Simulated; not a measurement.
Born–Oppenheimer molecular dynamics of BFH3N (6 atoms, charge 0, multiplicity 1). It starts from a relaxed structure.

All numbers below come from RKS r2SCANh-D4/def2-SVP.

```json
{"ensemble": "NVT, Langevin thermostat", "time step": "0.5 fs", "steps asked": "150", "set temperature": "300 K", "friction": "0.02 /fs", "seed": "65637"}
```

First frame:

```xyz
6
Properties=species:S:1:pos:R:3
B 0.070 -0.021 -0.036
H -0.046 -0.606 1.012
N 1.273 -0.005 -0.737
H 2.102 -0.477 -0.408
H 1.387 0.480 -1.617
F -0.985 0.629 -0.539
```

(1) What does the run give?

(2) What happens to the structure?

(3) How do temperature and energy run in time?

Answers

(1) The run went to its last step.

- steps done: 150
- time covered: 75 fs
- mean temperature over the second half: 259 K
- spread of the potential energy over the second half: 7.2 meV per atom
- mean potential energy of the second half above the start: 22.6 meV per atom

The mean temperature of the second half is 14 % below the set value. A run of 0.075 ps of so small a system gives no equilibrium averages.

(2) The same pairs are bonded in the first frame and the last. Pairs count as bonded within 1.25 times the sum of covalent radii (0.12 Å more for H–H). This is one draw of velocities; another would differ in detail.

(3) 
```tsv
time (fs)	T (K)	potential energy less start (eV)
0	250	0.000
3.5	149	0.066
7	88	0.120
10.5	140	0.108
14	229	0.062
17.5	207	0.077
21	197	0.198
24.5	271	0.123
28	314	0.117
31.5	296	0.091
35	282	0.118
38.5	203	0.144
42	237	0.160
45.5	279	0.149
49	198	0.193
52.5	259	0.121
56	311	0.104
59.5	234	0.174
63	293	0.137
66.5	221	0.137
70	322	0.038
73.5	298	0.091
```

Time of the run: 4.7 min on 1 thread of Arm Neoverse V1, with other jobs on the host, peak memory 0.11 GiB.
